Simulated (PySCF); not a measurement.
PySCF input (HF/def2-TZVPD):

```python
from pyscf import gto, scf, dft

mol = gto.M(
    atom='''
    C     1.25811390   -0.39527654   -0.00165926
    C     0.11989565    0.60015541   -0.00836938
    N    -1.22240368   -0.12486235    0.00816391
    H     2.20053556    0.15158906   -0.01375427
    H     1.24981792   -1.01581769    0.89610031
    H     1.24027555   -1.03872164   -0.88300628
    H     0.11163414    1.22156711   -0.90196144
    H     0.12113265    1.24436577    0.86896693
    H    -1.30874728   -0.71355094    0.84090172
    H    -1.31759220   -0.73478083   -0.80816955
    H    -2.00828788    0.53011236    0.00394702
    ''',
    basis='def2-tzvpd',
    charge=1,
    spin=0,
    verbose=4,
)

mf = scf.RHF(mol).density_fit(auxbasis='def2-universal-jkfit')
mf.conv_tol = 1e-9
mf.max_cycle = 100
mf.max_memory = 1500
mf.kernel()
if not mf.converged:
    mf = mf.newton()
    mf.kernel(mf.make_rdm1())
mf.analyze()
```

Output:

```
PySCF version 2.14.0

[INPUT] verbose = 4
[INPUT] num. atoms = 11
[INPUT] num. electrons = 26
[INPUT] charge = 1
[INPUT] spin (= nelec alpha-beta = 2S) = 0
[INPUT] symmetry False subgroup None
[INPUT] Mole.unit = angstrom
[INPUT] Symbol           X                Y                Z      unit          X                Y                Z       unit  Magmom
[INPUT]  1 C      1.258113900000  -0.395276540000  -0.001659260000 AA    2.377490704508  -0.746964404066  -0.003135546969 Bohr   0.0
[INPUT]  2 C      0.119895650000   0.600155410000  -0.008369380000 AA    0.226569942027   1.134129357076  -0.015815836032 Bohr   0.0
[INPUT]  3 N     -1.222403680000  -0.124862350000   0.008163910000 AA   -2.310008168860  -0.235955644770   0.015427554006 Bohr   0.0
[INPUT]  4 H      2.200535560000   0.151589060000  -0.013754270000 AA    4.158409535766   0.286461806880  -0.025991803343 Bohr   0.0
[INPUT]  5 H      1.249817920000  -1.015817690000   0.896100310000 AA    2.361813574374  -1.919617226588   1.693384166038 Bohr   0.0
[INPUT]  6 H      1.240275550000  -1.038721640000  -0.883006280000 AA    2.343781108494  -1.962899419259  -1.668640035471 Bohr   0.0
[INPUT]  7 H      0.111634140000   1.221567110000  -0.901961440000 AA    0.210957950751   2.308427280676  -1.704460096518 Bohr   0.0
[INPUT]  8 H      0.121132650000   1.244365770000   0.868966930000 AA    0.228907533243   2.351510504084   1.642109509004 Bohr   0.0
[INPUT]  9 H     -1.308747280000  -0.713550940000   0.840901720000 AA   -2.473173925469  -1.348415852526   1.589073948476 Bohr   0.0
[INPUT] 10 H     -1.317592200000  -0.734780830000  -0.808169550000 AA   -2.489888401863  -1.388534530281  -1.527219111713 Bohr   0.0
[INPUT] 11 H     -2.008287880000   0.530112360000   0.003947020000 AA   -3.795114072483   1.001767175647   0.007458786808 Bohr   0.0

nuclear repulsion = 89.8888053432142
number of shells = 79
number of NR pGTOs = 244
number of NR cGTOs = 183
basis = def2-tzvpd
ecp = {}

******** <class 'pyscf.df.df_jk.DFRHF'> ********
method = DFRHF
initial guess = minao
damping factor = 0
level_shift factor = 0
DIIS = <class 'pyscf.scf.diis.CDIIS'>
diis_start_cycle = 1
diis_space = 8
diis_damp = 0
SCF conv_tol = 1e-09
SCF conv_tol_grad = None
SCF max_cycles = 100
direct_scf = False
Set gradient conv threshold to 3.16228e-05
Initial guess from minao.
******** <class 'pyscf.df.df.DF'> ********
auxbasis = def2-universal-jkfit
init E= -135.246110385865
  HOMO = -0.374679142680799  LUMO = 0.0445189767412876  gap/eV = 11.40696
cycle= 1 E= -134.597537623422  delta_E= 0.649  |g|= 0.478  |ddm|= 2.06
  HOMO = -0.721714269772875  LUMO = -0.134131364746708  gap/eV = 15.98895
cycle= 2 E= -134.66251126723  delta_E= -0.065  |g|= 0.233  |ddm|= 0.651
  HOMO = -0.69850824309532  LUMO = -0.109827055211717  gap/eV = 16.01883
cycle= 3 E= -134.673209942936  delta_E= -0.0107  |g|= 0.0461  |ddm|= 0.259
  HOMO = -0.697264306796105  LUMO = -0.105600241379157  gap/eV = 16.10000
cycle= 4 E= -134.673947424103  delta_E= -0.000737  |g|= 0.00813  |ddm|= 0.111
  HOMO = -0.699134849453781  LUMO = -0.105766044058171  gap/eV = 16.14639
cycle= 5 E= -134.673973250526  delta_E= -2.58e-05  |g|= 0.00298  |ddm|= 0.0118
  HOMO = -0.698795072807393  LUMO = -0.105810726397699  gap/eV = 16.13593
cycle= 6 E= -134.673976480492  delta_E= -3.23e-06  |g|= 0.000764  |ddm|= 0.0046
  HOMO = -0.698934341622234  LUMO = -0.105756903770732  gap/eV = 16.14118
[...]
cycle= 9 E= -134.673976807743  delta_E= -3.57e-10  |g|= 6.33e-06  |ddm|= 0.000117
  HOMO = -0.698947057700399  LUMO = -0.105743090221701  gap/eV = 16.14190
Extra cycle  E= -134.673976807761  delta_E= -1.82e-11  |g|= 2.65e-06  |ddm|= 2.18e-05
converged SCF energy = -134.673976807761
**** SCF Summaries ****
Total Energy =                        -134.673976807760738
Nuclear Repulsion Energy =              89.888805343214216
One-electron Energy =                 -352.456966719188301
Two-electron Energy =                  127.894184568213333
Two-electron Coulomb Energy =          147.509424262678664
DFT Exchange-Correlation Energy =      -19.615239694465330
HOMO-LUMO gap [eV] =                    16.141902147658385
**** MO energy ****
MO #1   energy= -15.8963494379374  occ= 2
MO #2   energy= -11.4856475652306  occ= 2
MO #3   energy= -11.4030124635002  occ= 2
MO #4   energy= -1.5126575205432   occ= 2
MO #5   energy= -1.22616204916075  occ= 2
MO #6   energy= -1.06265300556659  occ= 2
MO #7   energy= -0.974934753793054 occ= 2
MO #8   energy= -0.964054071464235 occ= 2
MO #9   energy= -0.853420362127991 occ= 2
MO #10  energy= -0.807124747877168 occ= 2
MO #11  energy= -0.732632352644961 occ= 2
MO #12  energy= -0.716707089652647 occ= 2
MO #13  energy= -0.698947057700399 occ= 2
MO #14  energy= -0.105743090221701 occ= 0
MO #15  energy= -0.0581168633694174 occ= 0
MO #16  energy= -0.0521474136538738 occ= 0
MO #17  energy= -0.0465968443098367 occ= 0
MO #18  energy= -0.0124973025812111 occ= 0
MO #19  energy= 0.00172183036995266 occ= 0
MO #20  energy= 0.00360239256846001 occ= 0
MO #21  energy= 0.0157123572724736 occ= 0
MO #22  energy= 0.0276291311906667 occ= 0
MO #23  energy= 0.0530401728611649 occ= 0
MO #24  energy= 0.0566477042662656 occ= 0
MO #25  energy= 0.0576666107482825 occ= 0
MO #26  energy= 0.0845952178368923 occ= 0
MO #27  energy= 0.0849748772287365 occ= 0
MO #28  energy= 0.101825130173425  occ= 0
MO #29  energy= 0.101843915747389  occ= 0
MO #30  energy= 0.132306464904024  occ= 0
MO #31  energy= 0.141870808980125  occ= 0
MO #32  energy= 0.155497565215871  occ= 0
MO #33  energy= 0.165296324335941  occ= 0
MO #34  energy= 0.179211968966256  occ= 0
MO #35  energy= 0.180373815383106  occ= 0
MO #36  energy= 0.195296072337019  occ= 0
MO #37  energy= 0.199101309546869  occ= 0
MO #38  energy= 0.199145607503778  occ= 0
MO #39  energy= 0.210763661173828  occ= 0
MO #40  energy= 0.224099751567643  occ= 0
MO #41  energy= 0.229327255810829  occ= 0
MO #42  energy= 0.237601326443329  occ= 0
MO #43  energy= 0.243164483596125  occ= 0
MO #44  energy= 0.250138187304028  occ= 0
MO #45  energy= 0.258870571863321  occ= 0
MO #46  energy= 0.270645701765194  occ= 0
MO #47  energy= 0.277296244494635  occ= 0
MO #48  energy= 0.28207306812435   occ= 0
MO #49  energy= 0.301050642456314  occ= 0
MO #50  energy= 0.313526663387572  occ= 0
MO #51  energy= 0.324377922763962  occ= 0
MO #52  energy= 0.336160373549943  occ= 0
MO #53  energy= 0.338295184569558  occ= 0
MO #54  energy= 0.344389453465591  occ= 0
MO #55  energy= 0.346132721725847  occ= 0
MO #56  energy= 0.35629837120277   occ= 0
MO #57  energy= 0.363126387674152  occ= 0
MO #58  energy= 0.373005001359458  occ= 0
MO #59  energy= 0.375661195400721  occ= 0
MO #60  energy= 0.386440584720816  occ= 0
MO #61  energy= 0.41519377031575   occ= 0
MO #62  energy= 0.424311483590846  occ= 0
MO #63  energy= 0.458916639390708  occ= 0
MO #64  energy= 0.498767962042661  occ= 0
MO #65  energy= 0.523160910881475  occ= 0
MO #66  energy= 0.531884633845433  occ= 0
MO #67  energy= 0.562525983978013  occ= 0
MO #68  energy= 0.600109878711613  occ= 0
MO #69  energy= 0.605537824692197  occ= 0
MO #70  energy= 0.613317385818804  occ= 0
MO #71  energy= 0.632686960555212  occ= 0
MO #72  energy= 0.665720445662246  occ= 0
MO #73  energy= 0.675090892501975  occ= 0
MO #74  energy= 0.684077963322401  occ= 0
MO #75  energy= 0.694782701946852  occ= 0
MO #76  energy= 0.701469048984577  occ= 0
MO #77  energy= 0.715446820985986  occ= 0
MO #78  energy= 0.72654395286636   occ= 0
MO #79  energy= 0.756413080064843  occ= 0
MO #80  energy= 0.760281958529877  occ= 0
MO #81  energy= 0.761859351784959  occ= 0
MO #82  energy= 0.816788098983832  occ= 0
MO #83  energy= 0.842683436324323  occ= 0
MO #84  energy= 0.871367474122137  occ= 0
MO #85  energy= 0.90888829308933   occ= 0
MO #86  energy= 0.93310746715765   occ= 0
MO #87  energy= 0.958571519634943  occ= 0
MO #88  energy= 1.0434945044583    occ= 0
MO #89  energy= 1.07268484894878   occ= 0
MO #90  energy= 1.17062073951708   occ= 0
MO #91  energy= 1.17290991113447   occ= 0
MO #92  energy= 1.22276160266515   occ= 0
MO #93  energy= 1.24886345058894   occ= 0
MO #94  energy= 1.27453467467829   occ= 0
MO #95  energy= 1.34833016655343   occ= 0
MO #96  energy= 1.37533542465484   occ= 0
MO #97  energy= 1.44559313640923   occ= 0
MO #98  energy= 1.51848355456312   occ= 0
MO #99  energy= 1.51946606841677   occ= 0
MO #100 energy= 1.65434580493076   occ= 0
MO #101 energy= 1.6697060122976    occ= 0
MO #102 energy= 1.72936608700714   occ= 0
MO #103 energy= 1.81396885663053   occ= 0
MO #104 energy= 1.84959413576281   occ= 0
MO #105 energy= 1.86457037670058   occ= 0
MO #106 energy= 1.87347938486871   occ= 0
MO #107 energy= 1.89192569298775   occ= 0
[...]
```

It need not be the lowest isomer of its formula.
